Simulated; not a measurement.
# ClHSSi: composite energy at a relaxed geometry, by script

The task is a composite energy at a relaxed geometry, for ClHSSi.

Program: the Python package of the program. The levels of theory stand in the script. These are calculated values, not measurements.

## 1. The system

Bond lengths: S1–Si2 2.101 Å, Si2–Cl3 2.017 Å, S1–H4 1.318 Å. Angles: S1–Si2–Cl3 107.1°, Si2–S1–H4 98.8°.

The script holds or builds the structure itself.

## 2. Script

The input, composite_clhssi.py:

```python
# -*- coding: utf-8 -*-
"""A composite energy for ClHSSi: DFT geometry, MP2 basis limit, coupled-cluster correction."""

import itertools

import dft as az
from ase.data import atomic_numbers, covalent_radii
import numpy as np

BASIS = "def2-SVP"
FUNCTIONAL = "b3lyp"
DISPERSION = "d3bj"

molecule = (
    az.Crystal.molecule()
    .atom("S", [-0.1646, 0.9556, -0.6123])
    .atom("Si", [-0.1173, -0.8568, 0.4488])
    .atom("Cl", [1.7811, -1.1284, 1.0726])
    .atom("H", [-1.4437, 0.9693, -0.9293])
)

calc = molecule.calculation()
calc = calc.basis(gaussian=BASIS)
calc = calc.functional(FUNCTIONAL, dispersion=DISPERSION)
symbols = [site.symbol for site in molecule.cartesian_sites]
start = np.array([site.position_ang for site in molecule.cartesian_sites], dtype=float)
data = calc.relax(force_tolerance=0.01).run(threads=1).report
end = np.array(data["positions_ang"])
# pairs closer than 1.2 times the sum of covalent radii, before or after
radius = [covalent_radii[atomic_numbers[s]] for s in symbols]
span = lambda where, i, j: np.linalg.norm(where[i] - where[j])
bonded = [(i, j) for i, j in itertools.combinations(range(len(symbols)), 2) if min(span(start, i, j), span(end, i, j)) < 1.2 * (radius[i] + radius[j])]
print("pair        before    after (A)")
for i, j in bonded:
    print(f"{symbols[i]}{i}-{symbols[j]}{j}".ljust(10), f"{span(start, i, j):8.4f} {span(end, i, j):8.4f}")

minimum = az.Crystal.molecule()
for symbol, place in zip(symbols, end):
    minimum = minimum.atom(symbol, place.tolist())
at_minimum = minimum.calculation()
# MP2 extrapolated to the basis limit, plus the small-basis difference CCSD(T) - MP2
level = lambda method, basis: at_minimum.basis(gaussian=basis).correlation(method).run(threads=1).report
small, large, cluster = level("mp2", "cc-pVDZ"), level("mp2", "cc-pVTZ"), level("ccsd_t", "cc-pVDZ")
corr = lambda each: (each["free_energy_ev"] - each["reference_energy_ev"]) / 27.211386246
mp2_limit = (27 * corr(large) - 8 * corr(small)) / 19
pieces = {"HF / cc-pVTZ": large["reference_energy_ev"] / 27.211386246, "MP2 correlation, DZ-TZ limit": mp2_limit, "CCSD(T) - MP2 / cc-pVDZ": corr(cluster) - corr(small)}
for name, value in pieces.items():
    print(f"{name:32s} {value:14.6f} Ha")
print(f"{'sum':32s} {sum(pieces.values()):14.6f} Ha")
print("T1 diagnostic", round(cluster["correlation"]["coupled_cluster"]["t1_diagnostic"], 4))
```

## 3. What the engine is handed

The package turns the script's settings into the engine's input (first run):

```yaml
crystal:
  periodic: [false, false, false]
  atoms:
    - { symbol: S, position_ang: [-0.1646, 0.9556, -0.6123] }
    - { symbol: Si, position_ang: [-0.1173, -0.8568, 0.4488] }
    - { symbol: Cl, position_ang: [1.7811, -1.1284, 1.0726] }
    - { symbol: H, position_ang: [-1.4437, 0.9693, -0.9293] }
basis:
  gaussian:
    orbitals: def2-SVP
hamiltonian:
  xc: b3lyp
  dispersion: d3bj
relax:
  f_tol: 0.01
```

## 4. Running it

The run is started by

```
> python composite_clhssi.py
```

Standard output:

```text
pair        before    after (A)
S0-Si1       2.1007   2.1636
S0-H3        1.3179   1.3562
Si1-Cl2      2.0166   2.1121
HF / cc-pVTZ                       -1146.648584 Ha
MP2 correlation, DZ-TZ limit          -0.511493 Ha
CCSD(T) - MP2 / cc-pVDZ               -0.050473 Ha
sum                                -1147.210550 Ha
T1 diagnostic 0.0154
```

It took 13 s on 1 thread of Arm Neoverse V1, shared host; peak memory 0.27 GiB.

## 5. Path of the relaxation of run 0

Step by step:

```csv
step,E - E(step 1) (eV),largest force component (eV/Å)
1,0.0000,2.3572
2,-0.1307,0.7002
3,-0.2302,0.1138
4,-0.2308,0.0442
5,-0.2308,0.0089
```

Step 1 is the start.

Before: Bond lengths: S1–Si2 2.101 Å, Si2–Cl3 2.017 Å, S1–H4 1.318 Å. Angles: S1–Si2–Cl3 107.1°, Si2–S1–H4 98.8°.

After: Bond lengths: S1–Si2 2.164 Å, Si2–Cl3 2.112 Å, S1–H4 1.356 Å. Angles: S1–Si2–Cl3 97.3°, Si2–S1–H4 93.7°.

Run 0 is this relaxation; the runs after it count from 1.

## 6. The runs side by side

One row for each of the 3 runs:

```
run    basis  method  energy (eV)  iterations in all  CPU time (s)
  1  cc-pVDZ     mp2  -31210.0332                 12          0.62
  2  cc-pVTZ     mp2  -31214.4807                 20           1.8
  3  cc-pVDZ  ccsd_t  -31211.4066                 18           1.2
```

## 7. Summary of results

| quantity | value |
| --- | --- |
| T1 diagnostic | 0.0154 |
| composite energy | -1147.210550 Ha |
| runs compared | 3 |

All 3 runs converged, in 12 to 20 cycles. A T1 diagnostic under about 0.02 supports a single-reference treatment, as here. Run 0: After 4 moves the largest shift is 0.132 Å, of atom 2 (Si). Caveats:
- The sum leaves out core correlation, relativity, the Hartree-Fock basis error and zero-point energy; a DZ-TZ extrapolation is rough.
- b3lyp holds the VWN-RPA fit, as in Gaussian; the form of ORCA and Turbomole is b3lyp5.
- Inner cores stay frozen, so this is valence correlation.
- For Al to Cl the sets with a tight d function, cc-pV(X+d)Z, are usual.
- An extrapolation from small basis sets is rough.
